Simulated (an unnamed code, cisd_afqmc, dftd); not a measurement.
System: CHF$_{3}$, charge 0, singlet. CHF3 (fluoroform, SMILES FC(F)F).
B3LYP-D3(BJ)/def2-TZVP minimum from the unnamed code:
```xyz
5

C      0.0005     0.0013     0.3394
H      0.0023     0.0053     1.4297
F      0.0060     1.2554    -0.1331
F      1.0843    -0.6338    -0.1277
F     -1.0909    -0.6231    -0.1243
```
Charge 0, spin multiplicity 1.

Wanted: enthalpy of formation at 298 K (by atomisation, with harmonic B3LYP-D3(BJ) thermal terms and the atoms' measured values of the G2/97 table; no spin-orbit terms), in kJ/mol. Open shells are spin-unrestricted; no spin-orbit coupling. Cores are frozen in correlated methods. Rows without X2C or -DK are non-relativistic. The Monte Carlo rows (phaseless AFQMC, CISD trial, step 0.005/hartree) carry one-sigma bars that omit the constraint's bias. Outlying blocks are dropped, and bars are widened where a walk drifts. Over all cases where full CI ran beside it in this data, AFQMC minus full CI had a median of +0.1 mEh and passed +0.4 mEh in a tenth of the cases. CBS(X,Y): correlation extrapolated as X^-3, Hartree-Fock from the larger set (Q,5: extrapolated as (X+1)exp(-9√X)). A bracket is a step between two methods taken in the basis named. Functionals run without relativity, which enters their misses. '+ core + X2C': CCSD(T) terms for core correlation (cc-pwCVTZ) and scalar relativity (cc-pVTZ-DK). For partners of very few electrons the exact lower level stands in for a higher one.

Measured: -166.3 kcal/mol, -695.9 kJ/mol (Active Thermochemical Tables 1.112 (ions: stationary electron), as tabulated in the package chemicals); atomic spin-orbit terms, which the calculations lack, would raise the computed values.

```json
[
 {"level": "HF/cc-pVDZ", "program": "unnamed code", "enthalpy of formation at 298 K (kJ/mol)": "-34.3", "error against that value": "661.6"},
 {"level": "HF/CBS(cc-pVQZ,cc-pV5Z)", "program": "unnamed code", "enthalpy of formation at 298 K (kJ/mol)": "-90.1", "error against that value": "605.8"},
 {"level": "r2SCAN-D4/def2-TZVPD", "program": "unnamed code + dftd4", "enthalpy of formation at 298 K (kJ/mol)": "-710.9", "error against that value": "-15.0"},
 {"level": "r2SCANh/def2-TZVPD", "program": "unnamed code", "enthalpy of formation at 298 K (kJ/mol)": "-681.5", "error against that value": "14.4"},
 {"level": "MP2/CBS(cc-pVQZ,cc-pV5Z)", "program": "unnamed code", "enthalpy of formation at 298 K (kJ/mol)": "-794.2", "error against that value": "-98.3"},
 {"level": "CCSD/cc-pV5Z", "program": "unnamed code", "enthalpy of formation at 298 K (kJ/mol)": "-645.1", "error against that value": "50.8"},
 {"level": "CCSD/CBS(cc-pVQZ,cc-pV5Z)", "program": "unnamed code", "enthalpy of formation at 298 K (kJ/mol)": "-655.4", "error against that value": "40.5"},
 {"level": "AFQMC/CISD/cc-pVQZ", "program": "cisd_afqmc", "enthalpy of formation at 298 K (kJ/mol)": "-684.3 ± 1.2", "error against that value": "11.6"},
 {"level": "CCSD(T)/CBS(cc-pVQZ,cc-pV5Z) + [AFQMC/CISD - CCSD(T)]/cc-pVTZ + core + X2C", "program": "unnamed code + cisd_afqmc", "enthalpy of formation at 298 K (kJ/mol)": "-705.0 ± 1.3", "error against that value": "-9.1"},
 {"level": "CCSD(T)/CBS(cc-pVQZ,cc-pV5Z) + [AFQMC/CISD - CCSD(T)]/cc-pVQZ + core + X2C", "program": "unnamed code + cisd_afqmc", "enthalpy of formation at 298 K (kJ/mol)": "-709.1 ± 1.2", "error against that value": "-13.2"},
 {"level": "CCSD(T)/CBS(cc-pVQZ,cc-pV5Z) + [CCSDT(Q) - CCSD(T)]/cc-pVDZ + core + X2C", "program": "unnamed code", "enthalpy of formation at 298 K (kJ/mol)": "-706.6", "error against that value": "-10.7"}
]
```

The highest level lies 10.7 kJ/mol below the tabulated value, which was not checked at its source. The omitted atomic spin-orbit terms of C and F account for part of this; the harmonic B3LYP-D3(BJ) zero-point energy and the basis extrapolation may also contribute.
